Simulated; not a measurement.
Input (RI-MP2/aug-cc-pV(T+d)Z):
A basis named .json is the Basis Set Exchange file of that set.

Input:
```yaml
crystal:
  periodic: [false, false, false]
  atoms:
    - {symbol: S, position_ang: [0.00303761, -0.00614235, 0.36569188]}
    - {symbol: O, position_ang: [0.01672100, 1.24449272, -0.34505602]}
    - {symbol: O, position_ang: [-0.02279623, -1.23220801, -0.38632774]}
basis:
  gaussian:
    orbitals: aug-cc-pV_T+d_Z.json
    fitting: {mean_field: def2-universal-jkfit, correlation: aug-cc-pVTZ-RIFIT.json}
magnetization: {spin_polarized: false}
correlation: {method: mp2, electrons: outside_noble_gas}
```

Output:

```
Functional definition: HF
integrals: 0.06 GiB planned
282 factors; integrals over basis functions are off by at most 1.3e0 eV
359 factors; integrals over basis functions are off by at most 7.2e-1 eV
mean field: 0.25 GiB planned
mean field evaluation 1: about -14889.1632 eV, gradient 4.6e1 eV
mean field evaluation 2: about -14890.6700 eV, gradient 3.8e1 eV
mean field evaluation 4: about -14892.9415 eV, gradient 7.8e-1 eV
mean field evaluation 8: about -14892.9443 eV, gradient 1.6e-6 eV
mean field -14892.94428594 eV, -547.3056077082 hartree, gradient 1.6e-6 eV, S^2 0.000000; 0 other end points of the search recorded, 0 dependent functions left out; unrestricted orbitals would lower it
7 core orbitals not correlated
reference -14892.94428594 eV, -547.3056077082 hartree; 9, 9 occupied and 131, 131 virtual orbitals, 359 factors
second order -18.32771026 eV of doubles, -0.00000000 eV of singles
Total energy: -14911.27199621 eV, -547.9791386374 hartree
```
